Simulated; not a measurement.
1T (CdI2-type) CdI₂ was calculated with r²SCANh (PAW).

Numerical settings: plane-wave cutoff 520 eV, 9×9×4 k mesh (along the axes of the cell as run), Fermi–Dirac smearing 0.01 eV, scalar-relativistic PAW data made under PBE.

Cell (relaxed at this level):

CdI₂ is modelled in the trigonal space group P-3m1 (No. 164), the CdI2 type structure, Pearson symbol hP3. Conventional cell: a = 4.281 Å, b = 4.281 Å, c = 7.187 Å, α = 90.00°, β = 90.00°, γ = 120.00°. Cd on 1a sees 6 I at 3.005 Å (octahedral). I on 2d has 3 Cd at 3.005 Å (trigonal pyramidal). (Neighbours: up to the widest gap in distance over summed covalent radii, below 1.35, at either atom; cation-cation and far metal-metal contacts left out.)

Task: Estimate the band gap, smallest direct gap on the k points sampled and Γ–Γ gap that the calculation returns.

Result: 
- band gap = 3.44 eV
- smallest direct gap on the k points sampled = 3.73 eV
- Γ–Γ gap = 3.76 eV

Note: the cell comes from a level without a dispersion term, which matters for the spacing of layers, chains or molecules; the cell has widely spaced layers and the level no dispersion term, so their spacing and the moduli can rest on weak binding.

Spin–orbit coupling is not included; with these elements it can move the gap by several tenths of an eV or more.

The computed numbers hold no vibrational or temperature effects.
